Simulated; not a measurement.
# BH4 (charge -1): rigid scan of one bond length from a Python script

How does the energy of BH4 (charge -1) change as one bond is stretched? Aim: a rigid scan of one bond length, for BH4 (charge -1), run from a script. SMILES: [BH4-].

All numbers are computed with the Python package of the program. Level of theory: Hartree-Fock/def2-SVP.

**1. Starting point**

Bond lengths: B1–H2 1.228 Å, B1–H3 1.229 Å, B1–H4 1.229 Å, B1–H5 1.229 Å. Angles: H2–B1–H3 109.5°, H2–B1–H4 109.5°, H2–B1–H5 109.5°, H3–B1–H4 109.5°, H3–B1–H5 109.4°, H4–B1–H5 109.5°.

No structure file is read: the coordinates are typed or built in the script.

**2. Script**

bh4.py reads:

```python
import dft as az
import numpy as np

bh4 = (
    az.Crystal.molecule()
    .atom("B", (0.0001, 0.00017, -0.00011))
    .atom("H", (0.68366, 0.99701, 0.21769))
    .atom("H", (0.72634, -0.98849, -0.06707))
    .atom("H", (-0.60041, 0.1397, -1.06336))
    .atom("H", (-0.80969, -0.14838, 0.91285))
)

symbols = [site.symbol for site in bh4.cartesian_sites]
start = np.array([site.position_ang for site in bh4.cartesian_sites])
axis = (start[1] - start[0]) / np.linalg.norm(start[1] - start[0])
moving = [1]
lengths, energies = [1.081, 1.13, 1.179, 1.228, 1.277, 1.326, 1.376, 1.449], []
for length in lengths:
    xyz = start.copy()
    xyz[moving] += (length - np.linalg.norm(start[1] - start[0])) * axis
    point = az.Crystal.molecule()
    for symbol, place in zip(symbols, xyz):
        point = point.atom(symbol, place.tolist())
    calc = (
        point.calculation()
        .basis(gaussian="def2-SVP")
        .functional("hf")
        .charge(-1)
    )
    report = calc.run(threads=1, pin="off").report
    energies.append(report["free_energy_ev"])
    print(f"r = {length:6.3f} A  E = {energies[-1]:.5f} eV  <S^2> = {abs(report['mean_field']['state']['spin_squared']):.3f}")

fit = np.polynomial.Polynomial.fit(lengths, np.array(energies) - min(energies), 4).convert()
roots = [r.real for r in fit.deriv().roots() if abs(r.imag) < 1e-9 and fit.deriv(2)(r.real) > 0]
r_e = min(roots, key=lambda r: abs(r - lengths[int(np.argmin(energies))]))
print(f"minimum of the fit at {r_e:.4f} A, force constant {fit.deriv(2)(r_e):.2f} eV/A^2")
```

**3. The input behind the calls**

The engine receives this input (first run):

```yaml
crystal:
  periodic: [false, false, false]
  atoms:
    - { symbol: B, position_ang: [0.0001, 0.00017, -0.00011] }
    - { symbol: H, position_ang: [0.6017539802717453, 0.8775659179795285, 0.19159261118729318] }
    - { symbol: H, position_ang: [0.72634, -0.98849, -0.06707] }
    - { symbol: H, position_ang: [-0.60041, 0.1397, -1.06336] }
    - { symbol: H, position_ang: [-0.80969, -0.14838, 0.91285] }
basis:
  gaussian:
    orbitals: def2-SVP
hamiltonian:
  xc: hf
total_charge: -1.0
```

**4. The run**

Command:

```
$ python bh4.py
```

Standard output:

```text
r =  1.081 A  E = -733.08663 eV  <S^2> = 0.000
r =  1.130 A  E = -733.28260 eV  <S^2> = 0.000
r =  1.179 A  E = -733.39823 eV  <S^2> = 0.000
r =  1.228 A  E = -733.45084 eV  <S^2> = 0.000
r =  1.277 A  E = -733.45429 eV  <S^2> = 0.000
r =  1.326 A  E = -733.41972 eV  <S^2> = 0.000
r =  1.376 A  E = -733.35451 eV  <S^2> = 0.000
r =  1.449 A  E = -733.22019 eV  <S^2> = 0.000
minimum of the fit at 1.2556 A, force constant 17.65 eV/A^2
```

It took 0.7 s on 1 thread of Intel Xeon 6975P-C (Granite Rapids), shared host; peak memory 0.15 GiB.

**5. Inputs of later runs**

The engine's inputs for some of the other runs:

Run 2, against run 1:

```diff
@@ -5 +5 @@
-    - { symbol: H, position_ang: [0.6017539802717453, 0.8775659179795285, 0.19159261118729318] }
+    - { symbol: H, position_ang: [0.6290259923284665, 0.917336870783411, 0.20028218375729998] }
```

Run 6, against run 1:

```diff
@@ -5 +5 @@
-    - { symbol: H, position_ang: [0.6017539802717453, 0.8775659179795285, 0.19159261118729318] }
+    - { symbol: H, position_ang: [0.7381140405553509, 1.0764206819989408, 0.23504047403732725] }
```

Run 7, against run 1:

```diff
@@ -5 +5 @@
-    - { symbol: H, position_ang: [0.6017539802717453, 0.8775659179795285, 0.19159261118729318] }
+    - { symbol: H, position_ang: [0.7659426242866989, 1.1170032869008615, 0.24390738482304847] }
```

**6. The engine's runs**

The 8 runs, in the order started:

| run | distance (Å) | energy from run 5 (eV) | SCF cycles | CPU time (s) |
| --- | --- | --- | --- | --- |
| 1 | 1.08 | 0.3677 | 8 | 0.03 |
| 2 | 1.13 | 0.1717 | 8 | 0.03 |
| 3 | 1.18 | 0.0561 | 8 | 0.03 |
| 4 | 1.23 | 0.0035 | 8 | 0.03 |
| 5 | 1.28 | 0.0000 | 8 | 0.03 |
| 6 | 1.33 | 0.0346 | 8 | 0.03 |
| 7 | 1.38 | 0.0998 | 8 | 0.03 |
| 8 | 1.45 | 0.2341 | 8 | 0.03 |

**7. Outcome**

```
                        quantity     value
bond length at the fit's minimum  1.2556 Å
                   runs compared         8
                 range of energy  0.368 eV
      lowest point, distance (Å)      1.28
```

**Reading.** The lowest point, at 1.28, lies inside the range. The ends stand 0.368 and 0.234 eV above it. The distance scanned is the script's pair 0, 1. Caveats:
- The rest of the molecule is held rigid at a force-field or estimated start geometry, and the basis set is modest; single-reference methods fail as a bond breaks.
- The orbitals are restricted, so S² is zero by construction.
- Anions want diffuse functions, which this basis lacks.
